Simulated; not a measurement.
# One shape, several levels: [BH2F2]− (SMILES F[BH2-]F)

Wanted: a comparison of 6 runs (B3LYP/STO-3G, BLYP/STO-3G, PBE0/STO-3G, r2SCAN/STO-3G, RPA@PBE/STO-3G, UMP2/STO-3G) of [BH2F2]−. 

Program for the calculation: unnamed code.

## (1) The structure to begin with

[BH2F2]−: 5 atoms, total charge -1, spin state singlet. SMILES: `F[BH2-]F`. The H4–B2 distance was set to 2.451 Å, away from the relaxed value. At this shape the atoms don't form one bonded unit as the SMILES string has it.

Bond lengths: F1–B2 1.425 Å, B2–F3 1.425 Å, B2–H5 1.225 Å. Angles: F1–B2–F3 107.4°, F1–B2–H5 109.1°, F3–B2–H5 109.1°.

## (2) The energy at B3LYP/STO-3G (run 1)

Input file run.yaml:

```yaml
basis:
  gaussian: {orbitals: STO-3G}
crystal:
  periodic: [false, false, false]
  atoms:
    - {symbol: F, position_ang: [-0.971498, 1.198839, 1.446001]}
    - {symbol: B, position_ang: [0.239002, 0.588609, 1.006731]}
    - {symbol: F, position_ang: [0.613052, -0.372991, 1.989491]}
    - {symbol: H, position_ang: [-0.171950, -0.560090, -1.118950]}
    - {symbol: H, position_ang: [1.113282, 1.442989, 0.928011]}
total_charge: -1
hamiltonian: {xc: {name: B3LYP}}
accuracy: high
```

On the command line:

```
dft run run.yaml --threads 1 --pin off --max-ram 2610MiB --events-out events.jsonl --progress --plain --runs-dir runs
```

The log of the run:

```text
Warning: RAYON_NUM_THREADS=1 ignored (pool sized by the plan → 1); use --threads N
Functional definition: B3LYP
  name "B3LYP"
  parameter a0 = 0.2
  parameter ax = 0.72
  parameter ac = 0.81
  exchange = (1 - a0 - ax)*slater_x + ax*b88_x + a0*exact_x
  correlation = (1 - ac)*vwn_rpa_c + ac*lyp_c
297 factors; integrals over basis functions are off by at most 3.2e-8 eV
mean field evaluation 1: about -6045.6961 eV, gradient 2.1e1 eV
mean field evaluation 2: about -6032.5223 eV, gradient 3.3e1 eV
mean field evaluation 4: about -6049.9834 eV, gradient 3.4e0 eV
mean field evaluation 8: about -6050.0717 eV, gradient 1.4e-1 eV
mean field evaluation 16: about -6050.0338 eV, gradient 5.5e-6 eV
mean field -6050.03375498 eV, -222.3346396353 hartree, gradient 1.2e-8 eV, S^2 0.000000; 0 other end points of the search recorded, 0 dependent functions left out
reference -6050.03377856 eV, -222.3346405021 hartree; 13, 13 occupied and 4, 4 virtual orbitals, 297 factors
Total energy: -6050.03377856 eV, -222.3346405021 hartree
```

Run time: 0.99 s. Hardware: 1 thread of Arm Neoverse V1, shared host; peak memory 0.091 GiB.

## (3) A single-point energy at BLYP/STO-3G (run 2)

Input file molecule.yaml:

```yaml
crystal:
  periodic: [false, false, false]
  atoms:
    - symbol: F
      position_ang: [-0.971498, 1.198839, 1.446001]
    - symbol: B
      position_ang: [0.239002, 0.588609, 1.006731]
    - symbol: F
      position_ang: [0.613052, -0.372991, 1.989491]
    - symbol: H
      position_ang: [-0.171950, -0.560090, -1.118950]
    - symbol: H
      position_ang: [1.113282, 1.442989, 0.928011]
basis:
  gaussian:
    orbitals: STO-3G
total_charge: -1
hamiltonian:
  xc: {name: BLYP}
accuracy: high
```

On the command line:

```
dft run molecule.yaml --threads 1 --pin off --max-ram 2610MiB --events-out events.jsonl --progress --plain --runs-dir runs
```

The log of the run:

```text
Warning: RAYON_NUM_THREADS=1 ignored (pool sized by the plan → 1); use --threads N
Functional definition: BLYP
  name "BLYP"
  parameter beta = 0.0042
  parameter a = 0.04918
  parameter b = 0.132
  parameter c = 0.2533
  parameter d = 0.349
  exchange = b88_x(beta = beta)
  correlation = lyp_c(a = a, b = b, c = c, d = d)
297 factors; integrals over basis functions are off by at most 3.2e-8 eV
mean field evaluation 1: about -6040.1464 eV, gradient 3.9e1 eV
mean field evaluation 2: about -6025.7921 eV, gradient 3.8e1 eV
mean field evaluation 4: about -6047.9089 eV, gradient 9.3e0 eV
mean field evaluation 8: about -6048.3928 eV, gradient 4.6e-1 eV
mean field evaluation 16: about -6048.3231 eV, gradient 1.1e-4 eV
mean field -6048.32310653 eV, -222.2717744643 hartree, gradient 1.2e-8 eV, S^2 0.000000; 0 other end points of the search recorded, 0 dependent functions left out
reference -6048.32313871 eV, -222.2717756469 hartree; 13, 13 occupied and 4, 4 virtual orbitals, 297 factors
Total energy: -6048.32313871 eV, -222.2717756469 hartree
```

Wall time 0.93 s (1 thread of Arm Neoverse V1, shared host); peak memory 0.09 GiB.

Runs 3 to 5 aren't shown in full; the table further down has their settings and results.

## (4) The energy at UMP2/STO-3G (run 6)

Changes to molecule.yaml since step 3:

```diff
@@ -1 +1,3 @@
+basis:
+  gaussian: {orbitals: STO-3G}
 crystal:
@@ -13,8 +15,5 @@
       position_ang: [1.113282, 1.442989, 0.928011]
-basis:
-  gaussian:
-    orbitals: STO-3G
+magnetization: {spin_polarized: true}
+accuracy: high
 total_charge: -1
-hamiltonian:
-  xc: {name: BLYP}
-accuracy: high
+correlation: {method: mp2, frozen_orbitals: {B: 1, F: 1, H: 0}}
```

On the command line:

```
dft run molecule.yaml --threads 1 --pin off --max-ram 2610MiB --events-out events.jsonl --progress --plain --runs-dir runs
```

The log of the run:

```text
Warning: RAYON_NUM_THREADS=1 ignored (pool sized by the plan → 1); use --threads N
Functional definition: HF
  name "HF"
  exchange = exact_x
  correlation = 0
297 factors; integrals over basis functions are off by at most 3.2e-8 eV
mean field evaluation 1: about -6020.0033 eV, gradient 1.5e1 eV
mean field evaluation 2: about -6020.0737 eV, gradient 1.5e1 eV
mean field evaluation 4: about -6023.2326 eV, gradient 1.1e0 eV
mean field evaluation 8: about -6023.2427 eV, gradient 3.7e-2 eV
mean field evaluation 16: about -6023.5209 eV, gradient 1.7e0 eV
mean field evaluation 32: about -6023.9299 eV, gradient 3.9e-2 eV
mean field -6024.03347916 eV, -221.3791471227 hartree, gradient 2.2e-8 eV, S^2 0.689452; 5 other end points of the search recorded, 0 dependent functions left out
3 core orbitals not correlated: weight in the atoms' cores, before any rotation towards them, 1.000 or more for the frozen orbitals, at most 0.000 for the correlated occupied ones
reference -6024.03347916 eV, -221.3791471227 hartree; 10, 10 occupied and 4, 4 virtual orbitals, 297 factors
second order -1.64442030 eV of doubles, -0.00000000 eV of singles
Total energy: -6025.67789947 eV, -221.4395784543 hartree
```

It took 0.14 s on 1 thread of Arm Neoverse V1, shared host.

## (5) The series

```
run           level  frozen core orbitals  energy (Eh)  wall time
  1    B3LYP/STO-3G                     –  -222.334641     0.99 s
  2     BLYP/STO-3G                     –  -222.271776     0.93 s
  3     PBE0/STO-3G                     –  -222.136319     0.93 s
  4   r2SCAN/STO-3G                     –  -222.278329      2.2 s
  5  RPA@PBE/STO-3G                     3  -221.552825      1.4 s
  6     UMP2/STO-3G                     3  -221.439578     0.14 s
```

## (6) What came out

| quantity | value |
| --- | --- |
| run 6: total energy | -221.43958 Eh |
| run 6: correlation energy (3 core orbitals frozen) | -60.4 mEh |
| run 6: ⟨S²⟩ of the reference determinant | 0.689 |

What this shows: Totals of different functionals can't be ranked against each other. In runs 1, 2, 3, 4, 5, 6 the basis is minimal, so dipoles, gaps and forces are rough. Spin contamination of the reference: run 6 ⟨S²⟩ = 0.69. Values this far off mean a mixture of spin states, so those rows aren't the state named. All runs together took 6.6 s, the longest 2.2 s.
